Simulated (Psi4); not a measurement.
# SiNH3 (SMILES [N][SiH3]) at UHF/cc-pVQZ (density fitting, sweep point 3)

What is the vertical ionisation energy of SiNH3 at UHF/cc-pVQZ (density fitting, sweep point 3)? 

The results are computed with Psi4 1.11.

16 further runs of the same task are left out: 14 that didn't finish, 2 set aside as unsound or not needed.

**1. Starting point**

SiNH3: 5 atoms, total charge 0, spin state triplet. SMILES: `[N][SiH3]`. The shape is that of a GFN2-xTB optimisation.

Bond lengths: N1–Si2 1.655 Å, Si2–H3 1.476 Å, Si2–H4 1.476 Å, Si2–H5 1.476 Å. Angles: N1–Si2–H3 111.3°, N1–Si2–H4 111.1°, N1–Si2–H5 111.1°, H3–Si2–H4 107.7°, H3–Si2–H5 107.7°, H4–Si2–H5 107.7°.

**2. The energy at UHF/cc-pVQZ (density fitting, sweep point 3)**

Contents of h3nsi.in:

```
memory 1600 mb

molecule mol {
  0 3
  N     -1.536630     0.334330     0.479510
  Si     0.010240    -0.002340    -0.003820
  H      0.064950    -0.313200    -1.445390
  H      0.555100    -1.162980     0.727210
  H      0.906340     1.144190     0.242490
  symmetry c1
}

set {
  basis     cc-pVQZ
  reference uhf
  puream    true
  scf_type  df
  maxiter   150
}

energy("hf")
print_variables()
```

Command:

```
$ psi4 h3nsi.in h3nsi.out -n 1
```

h3nsi.out:

```text
[...]
  Running in c1 symmetry.
[...]
  Nuclear repulsion =   51.355040844779239
[...]
  Multiplicity = 3
[...]
  Nalpha       = 13
  Nbeta        = 11
[...]
    Number of basis functions: 204
[...]
   @DF-UHF iter   1:  -344.89931480536842   -7.54328e-01   1.98661e-03 DIIS/ADIIS
[...]
   @DF-UHF iter   9:  -345.09959649741131   -6.18692e-07   7.58969e-07 DIIS
[...]
   @S^2 Observed:                2.015084748E+00
[...]
    Orbital Energies [Eh]
    ---------------------
    Alpha Occupied:
       1A    -68.779844     2A    -15.623187     3A     -6.133680
       4A     -4.240234     5A     -4.239613     6A     -4.239611
       7A     -1.183604     8A     -0.713972     9A     -0.588417
      10A     -0.588387    11A     -0.528491    12A     -0.476208
      13A     -0.476091
    Alpha Virtual:
      14A      0.101617    15A      0.133847    16A      0.133963
      17A      0.154772    18A      0.207405    19A      0.207427
      20A      0.234818    21A      0.286979    22A      0.287167
      23A      0.299132    24A      0.338677    25A      0.338703
[...]
  @DF-UHF Final Energy:  -345.09959649741131
   => Energetics <=
    Nuclear Repulsion Energy =             51.3550408447792393
    One-Electron Energy =                -578.8118716763276552
    Two-Electron Energy =                 182.3572343341370754
    Total Energy =                       -345.0995964974113122
  UHF NO Occupations:
  HONO-2 :   11  A 1.9956792
  HONO-1 :   12  A 1.0000000
[...]
 Multipole Moments:
 ------------------------------------------------------------------------------------
     Multipole            Electronic (a.u.)      Nuclear  (a.u.)        Total (a.u.)
 ------------------------------------------------------------------------------------
 L = 1.  Multiply by 2.5417464519 to convert [e a0] to [Debye]
 Dipole X            :         -2.2186991            2.6745596            0.4558605
 Dipole Y            :          0.4821166           -0.5816206           -0.0995041
 Dipole Z            :          0.6886600           -0.8329727           -0.1443127
 Magnitude           :                                                    0.4884014
[...]
```

Wall time 7.5 s (1 thread of AMD EPYC 7R43 (Zen 3), shared host); peak memory 0.42 GiB.

**3. The doublet cation, same level**

Contents of job.in:

```
memory 1.6 GB

molecule {
  1 2
  N     -1.536630     0.334330     0.479510
  Si     0.010240    -0.002340    -0.003820
  H      0.064950    -0.313200    -1.445390
  H      0.555100    -1.162980     0.727210
  H      0.906340     1.144190     0.242490
  symmetry c1
}

set globals {
  reference               uhf
  puream                  true
  scf_type                df
  maxiter                 100
  d_convergence           1e-06
  soscf                   true
  soscf_start_convergence 0.001
}

energy("scf/cc-pVQZ")
```

Command:

```
$ psi4 -i job.in -o job.out -n 1
```

job.out:

```text
[...]
  Running in c1 symmetry.
[...]
  Nuclear repulsion =   51.355040844779239
[...]
  Multiplicity = 2
[...]
  Nalpha       = 12
  Nbeta        = 11
[...]
    Number of basis functions: 204
[...]
   @DF-UHF iter   1:  -344.52411596524036   -3.79129e-01   1.31578e-03 DIIS/ADIIS
[...]
   @DF-UHF iter  53:  -344.68056536869489   -1.66186e-07   6.45052e-07 SOSCF, nmicro=conv
[...]
   @S^2 Observed:                1.573890752E+00
[...]
    Orbital Energies [Eh]
    ---------------------
    Alpha Occupied:
       1A    -69.048651     2A    -16.062483     3A     -6.404196
       4A     -4.512322     5A     -4.509087     6A     -4.507459
       7A     -1.495195     8A     -1.022027     9A     -0.954300
      10A     -0.888574    11A     -0.732703    12A     -0.730762
    Alpha Virtual:
      13A     -0.325336    14A     -0.102316    15A     -0.057588
      16A     -0.047372    17A     -0.025441    18A      0.013317
      19A      0.015167    20A      0.030268    21A      0.078483
      22A      0.091023    23A      0.103640    24A      0.131687
      25A      0.136785    26A      0.170365    27A      0.256580
[...]
  @DF-UHF Final Energy:  -344.68056536869489
   => Energetics <=
    Nuclear Repulsion Energy =             51.3550408447792393
    One-Electron Energy =                -571.4993180080089132
    Two-Electron Energy =                 175.4637117945347882
    Total Energy =                       -344.6805653686948290
  UHF NO Occupations:
  HONO-2 :   10  A 1.9911168
  HONO-1 :   11  A 1.4629122
[...]
 Multipole Moments:
 ------------------------------------------------------------------------------------
     Multipole            Electronic (a.u.)      Nuclear  (a.u.)        Total (a.u.)
 ------------------------------------------------------------------------------------
 L = 1.  Multiply by 2.5417464519 to convert [e a0] to [Debye]
 Dipole X            :         -2.8893235            2.6745596           -0.2147639
 Dipole Y            :          0.7194093           -0.5816206            0.1377886
 Dipole Z            :          0.9359210           -0.8329727            0.1029483
 Magnitude           :                                                    0.2751502
[...]
```

It took 71 s on 1 thread of AMD EPYC 7R43 (Zen 3), shared host; peak memory 0.43 GiB.

**4. What came out**

At UHF/cc-pVQZ (density fitting, sweep point 3):

```
                                          quantity          value
                       triplet SiNH3: total energy  -345.09960 Eh
                      triplet SiNH3: dipole moment         1.24 D
 triplet SiNH3: HOMO energy (highest over α and β)      -12.62 eV
  triplet SiNH3: LUMO energy (lowest over α and β)        1.54 eV
                               triplet SiNH3: ⟨S²⟩          2.015
                      doublet cation: total energy  -344.68057 Eh
doublet cation: HOMO energy (highest over α and β)      -19.59 eV
 doublet cation: LUMO energy (lowest over α and β)       -8.85 eV
                              doublet cation: ⟨S²⟩          1.574
vertical ionisation energy (to the doublet cation)      11.402 eV
```

In words: The vertical ionisation energy comes to 11.40 eV (1100 kJ/mol). ⟨S²⟩ (doublet cation) is 1.57 where a pure doublet has 0.75: the reference is spin-contaminated.
